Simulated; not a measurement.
## How the bulk modulus B0 of cubic ReO3 moves with the method

No measured value is used here.

| level (code) | value (GPa) | cell (Å³/atom) |
|---|---|---|
| LDA | 274 | 12.91 |
| PBE | 242 | 13.45 |
| r²SCAN | 265 | 13.14 |
| HSE06 | 281 | 12.95 |
| Hartree–Fock | 344 | 12.53 |

The crystal itself was run without spin with LDA, PBE, r²SCAN, HSE06, Hartree–Fock; a magnetic state was not tried in these runs. Density-functional levels without +SOC have no spin–orbit coupling. HSE06, Hartree–Fock: the run has no spin polarisation, so it can have missed a magnetic state. Each level is taken at its own relaxed cell. Cutoffs and k meshes differ between the levels. The program's density-functional and Hartree–Fock values are scalar-relativistic unless marked +SOC, with PAW data made under PBE.

The program is a code for electronic structure.
